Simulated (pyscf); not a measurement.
Optimised with ωB97X-D3(BJ)/def2-SVP in PySCF.

**Question.** PBE/def2-TZVP puts the barrier of HO–BH–F (SMILES OBF) + H₂ (SMILES [H][H]) → H₂B–OH (SMILES BO) + HF (SMILES F) (four-centre exchange; singlet surface; B–F, H–H broken, B–H, F–H formed) at 46.0 kcal/mol and the reaction energy at +33.6 kcal/mol, from the separated reactants. What do r²SCAN/def2-TZVP, PBE0-D3(BJ)/def2-TZVP, ωB97M-D3(BJ)/def2-TZVP give on the same structures?

**Answer.** r²SCAN: ΔE‡ = 49.7 kcal/mol, ΔE = +35.9 kcal/mol; PBE0-D3(BJ): ΔE‡ = 49.1 kcal/mol, ΔE = +33.0 kcal/mol; ωB97M-D3(BJ): ΔE‡ = 52.7 kcal/mol, ΔE = +33.6 kcal/mol. PBE's barrier lies under all of them, by 3.1 to 6.6 kcal/mol. Its reaction energy lies among theirs. The same reactants have a lower exit, to H₂B–F + H₂O (barrier +47.4 kcal/mol at ωB97M-D3(BJ)/def2-TZVP, against +52.7 kcal/mol here). One saddle was located; it need not be the lowest between these sides.
